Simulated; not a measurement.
Two structures, one formula

Two relaxed structures of C₃H₃F, closed shell (PBE0-D4/def2-TZVP; forces vanish, vibrations not checked).

A:

```
7
angstrom
C -0.7321 0.5449 -0.6386
C 0.1381 1.2578 -0.0304
C 0.3613 -0.1684 0.1924
F 0.5999 2.4458 0.2588
H -1.5924 0.3882 -1.2624
H 1.1691 -0.6860 -0.3282
H 0.0887 -0.6247 1.1458
```

B:

C1  (-1.080, 0.918, -0.964)
C2  (-0.315, 0.288, -0.290)
C3  (0.627, -0.458, 0.525)
F4  (0.131, -1.703, 0.854)
H5  (-1.763, 1.474, -1.563)
H6  (1.567, -0.600, -0.016)
H7  (0.834, 0.081, 1.454)
(Å)

Program: an electronic-structure code. Basis: def2-TZVPP. Cores are frozen in the correlated methods. B3LYP uses VWN-RPA correlation.

(1) Which structure is lower at CCSD(T), and by how much? (An estimate is asked for; the value comes from the calculation.)

T1 diagnostic: at most 0.012.

Results:

(1) Computed: B, by 21.67 kcal/mol (electronic energy, against the other). By their contacts, A is C₃H₃F (FC1=CC1) and B is C₃H₃F (C#CCF).

All methods give the same order:

```json
{"method": "PBE-D4", "E(B) − E(A) (kcal/mol)": "-14.64"}
{"method": "r2SCAN-D4", "E(B) − E(A) (kcal/mol)": "-17.16"}
{"method": "PBE0-D4", "E(B) − E(A) (kcal/mol)": "-15.09"}
{"method": "B3LYP-D4", "E(B) − E(A) (kcal/mol)": "-21.01"}
{"method": "wB97M-V", "E(B) − E(A) (kcal/mol)": "-19.29"}
{"method": "HF", "E(B) − E(A) (kcal/mol)": "-26.70"}
{"method": "MP2", "E(B) − E(A) (kcal/mol)": "-21.56"}
{"method": "CCSD", "E(B) − E(A) (kcal/mol)": "-22.33"}
{"method": "CCSD(T)", "E(B) − E(A) (kcal/mol)": "-21.67"}
```

For scale, one of the runs: CCSD(T)/def2-TZVPP, 166 basis functions, launched by `dft run in.yaml --threads 2 --pin off --events-out ev --progress --plain --max-ram 4352MiB`. Time: 24 s of wall clock on 2 CPU threads of an Arm Neoverse V2; the host was shared. Peak host memory: 1.4 GiB.
